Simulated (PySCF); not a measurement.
Gas-phase reaction: 3 SiF₂ + 3 C₄H₆ (cyclic) → 3 H₃SiCCH + 2 CF₂ + 2 CH₂CHF

Computed with PySCF and rigid-rotor harmonic-oscillator thermochemistry at 1 bar. † marks an energy on the PBE0/def2-TZVP geometry and frequencies; other levels use their own. CCSD(T) freezes the core. 6-31G* has spherical d functions here. All species are closed-shell singlets. B3LYP is the form with VWN-RPA correlation. CCSD(T) isn't extrapolated to the basis-set limit; its ΔH°(298 K) is 1309.2 kJ in def2-SVP and 1389.5 kJ in def2-TZVPP. The harmonic model lacks anharmonicity and excited electronic states, which grow with temperature; levels with a mode under 35 cm⁻¹ are left out.

| level | ΔE electronic, kJ | ΔH°(298 K), kJ | ΔS°(298 K), J/K | ΔG°(1400 K), kJ |
|---|---|---|---|---|
| B3LYP/6-31G* | 1469 | 1375 | 234 | 999 |
| B3LYP/def2-TZVP† | 1449 | 1357 | 235 | 982 |
| CCSD(T)/def2-TZVPP† | 1482 | 1390 | 235 | 1015 |
| PBE/def2-SVP | 1453 | 1365 | 233 | 994 |
| PBE/def2-TZVP† | 1503 | 1410 | 235 | 1035 |
| PBE0/def2-QZVP† | 1568 | 1475 | 235 | 1100 |
| r2SCAN/def2-TZVP† | 1479 | 1386 | 235 | 1012 |
| LDA/def2-TZVP† | 1659 | 1567 | 235 | 1192 |
| ωB97X-V/def2-TZVP† | 1502 | 1409 | 235 | 1035 |
ΔH° is lowest at B3LYP/def2-TZVP† and highest at LDA/def2-TZVP†. No reference value is set beside these.
